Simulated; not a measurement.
**Ni (model structure, started from the beta-Sn type, I4₁/amd, No. 141, 2 atoms in the cell)**

Calculation: PBEsol (plane waves, PAW).

Settings: plane-wave cutoff 500 eV, 34×34×34 k mesh, Fermi–Dirac smearing 0.1 eV, spin-polarised with parallel moments, scalar-relativistic PAW data made under PBE.

Cell (relaxed at this level):

```
CELL_PARAMETERS angstrom
     -2.19063     2.19063     1.18945
      2.19063    -2.19063     1.18945
      2.19063     2.19063    -1.18945
ATOMIC_POSITIONS crystal
  Ni 0.75000 0.25000 0.50000
  Ni 0.00000 0.00000 0.00000
```

| Item | Result |
|---|---|
| band gap | none |

Note: the magnetic order was assumed, not searched for or taken from measurement; the moments started at 2 μB and ended at about 0.60 μB per atom, a usual size for nickel; the relaxation could raise the start's symmetry but not lower it, so the cell can be a saddle point.

The computed numbers hold no vibrational or temperature effects.

The result took roughly 11 core-minutes.

A model structure was made by putting elements into a prototype or built by hand; it is no filed structure, need not be a known phase, and can be a saddle point held by its symmetry.
